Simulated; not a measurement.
Ideal-gas functions of CH₄AlN (`[CH2]1[NH][AlH]1`) at 600 K and 1 bar, from a frequency run at PBE0-D4/def2-TZVP.

Molar mass 57.03 g/mol, point group Cs (symmetry number 1), electronic degeneracy 1, moments of inertia 20.494, 50.236, 67.471 u Å². Harmonic wavenumbers (cm⁻¹, unscaled): 349, 456, 498, 627, 733, 791, 1000, 1021, 1107, 1179, 1488, 1981, 3041, 3095, 3647.

Use S(trans) = R[1.5 ln M + 2.5 ln T − 1.1517]; rotational temperatures θ = 24.2544 K / I; S(rot) = R[ln(√π/σ · √(T³/θAθBθC)) + 1.5]; for each mode x = 1.438777 ν̃/T, S = R[x/(eˣ − 1) − ln(1 − e⁻ˣ)] and H = RT x/(eˣ − 1); 1 cm⁻¹ = 0.0119627 kJ/mol; R = 8.31446 J/(mol·K).

**Question.** By hand: the entropy, in J/(mol·K).

**Answer.** Translation 173.8. Rotation: θ = 1.1835, 0.4828, 0.3595 K, giving 103.6. Vibration, mode by mode: 10.03, 7.97, 7.32, 5.67, 4.62, 4.14, 2.79, 2.68, 2.28, 1.99, 1.10, 0.42, 0.05, 0.04, 0.01, in all 51.1. Electronic 0.0. Sum 328.5 J/(mol·K).

**Question.** By hand: H − E and G − E in kJ/mol, counted from the electronic energy.

**Answer.** Zero-point energy ½ × 21013 × 0.0119627 = 125.7; thermal vibration 19.2; translation, rotation and pV give 4 RT = 20.0. H − E = 164.9 kJ/mol, and G − E = 164.9 − 600 × 328.5/1000 = -32.2 kJ/mol.

Vibration gives 16 % of the entropy.

Wall times of runs on this molecule (7 atoms): PBE0-D4/def2-TZVP relaxation, 12 s; PBE0-D4/def2-TZVP vibrational analysis, 42 s. They ran on 2 threads of Arm Neoverse V2. The hosts were shared, so the times are rough. The program was a development build.
